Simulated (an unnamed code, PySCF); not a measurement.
Pulling on the C1–N2 bond in CH5N (SMILES CN) (multiplicity 1 held, fragments rigid). Energies count from the point at 1.462 Å.
Geometry at that point (charge 0, multiplicity 1):
```xyz
7

C     -0.7001     0.0675     0.0714
N      0.7368    -0.0489    -0.1749
H     -1.2330    -0.6314    -0.5754
H     -1.0303     1.0721    -0.1979
H     -1.0141    -0.1246     1.1067
H      1.0662    -0.9784     0.0564
H      1.2540     0.5997     0.4061
```

R- and RO- levels are restricted; in cc, def2 and unpolarised 6-31G sets they are followed outwards from rest. Unrestricted levels (U-) break spin symmetry where that is lower. Active spaces are followed from a long bond inwards. Curves can end on different states.

Frozen-core correlation. Rows in 6-31G* carry no dispersion term and start afresh at each structure (6-31G* with six Cartesian d functions). MP2/6-31G* freezes PySCF's default core.

Run with the unnamed code; PySCF for 6-31G* rows. Values without a source in brackets are computed.

```
level                              energy at R = 4.680 Å (kcal/mol)
---------------------------------  --------------------------------
R-HF/cc-pVTZ                                                 207.99
R-PBE/cc-pVTZ                                                132.50
U-r2SCAN/cc-pVTZ                                              94.00
R-B3LYP/cc-pVTZ                                              145.70
U-B3LYP/cc-pVTZ                                               96.29
R-MP2/6-31G*                                                  81.55
U-MP2/cc-pVTZ                                            (withheld)
R-CCSD(T)/cc-pVTZ                                             81.63
FIC-MRCISD on CASSCF(2,2)/cc-pVTZ                             95.69
```

At this distance the bond is broken and a closed-shell reference no longer describes it: the low R-CCSD(T) and R-MP2 values are a failure of these methods, whose curves turn over at long range, and not the bond's true energy.

Problem. Fill in the missing entries.

Solution. 
- U-MP2/cc-pVTZ, energy at R = 4.680 Å (kcal/mol): 104.18

Doubts at one or more of the structures used: a restricted determinant that unrestricted orbitals would lower (R-HF/cc-pVTZ, R-PBE/cc-pVTZ, R-B3LYP/cc-pVTZ, R-MP2/6-31G*, R-CCSD(T)/cc-pVTZ); a spin-contaminated determinant (U-r2SCAN/cc-pVTZ, U-B3LYP/cc-pVTZ, U-MP2/cc-pVTZ); other coupled-cluster roots lie near (R-CCSD(T)/cc-pVTZ).
